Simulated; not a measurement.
Input file:

```yaml
crystal:
  periodic: [false, false, false]
  atoms:
    - {symbol: Si, position_ang: [0.000000, 0.000000, 0.249400]}
    - {symbol: Be, position_ang: [0.000000, 0.000000, -1.829800]}
    - {symbol: H, position_ang: [0.000000, 0.000000, 1.580400]}
basis:
  gaussian: {orbitals: cc-pVDZ}
magnetization: {spin_polarized: true, initial_magnetization: 3}
hamiltonian: {xc: hf}
output: {forces: true, orbitals: {seedname: orbitals}}
```

```sh
$ dft run in.yaml --threads 1 --pin off --events-out ev --progress --plain --max-ram 2393MiB
```

Log:

```
359 factors; integrals over basis functions are off by at most 1.0e-3 eV
mean field evaluation 1: about -8271.6154 eV, gradient 7.3e0 eV
mean field evaluation 2: about -8271.6704 eV, gradient 7.4e0 eV
mean field evaluation 4: about -8273.0375 eV, gradient 1.6e0 eV
mean field evaluation 8: about -8273.1236 eV, gradient 2.0e-1 eV
mean field -8273.12506744 eV, -304.0317385027 hartree, gradient 5.3e-5 eV, S^2 3.784761; 0 other end points of the search recorded, 0 dependent functions left out
the calculation of the forces begins
reference -8273.12506744 eV, -304.0317385027 hartree; 11, 8 occupied and 26, 29 virtual orbitals, 359 factors
Total energy: -8273.12506744 eV, -304.0317385027 hartree
Atom 0 at     0.000000     0.000000     0.249400 Å, force     0.000000     0.000000    -3.801881 eV/Å
Atom 1 at     0.000000     0.000000    -1.829800 Å, force    -0.000000     0.000000    -0.185773 eV/Å
Atom 2 at     0.000000     0.000000     1.580400 Å, force    -0.000000    -0.000000     3.987654 eV/Å
Dipole moment:    -0.000000     0.000000     0.103657 e Å
```

Forces (eV/Å):
```
Si   0.000  0.000 -3.802
Be   0.000  0.000 -0.186
H    0.000  0.000  3.988
```

Ran on 1 thread of Arm Neoverse V1, shared host: 0.51 s wall, 0.06 GiB peak host memory.
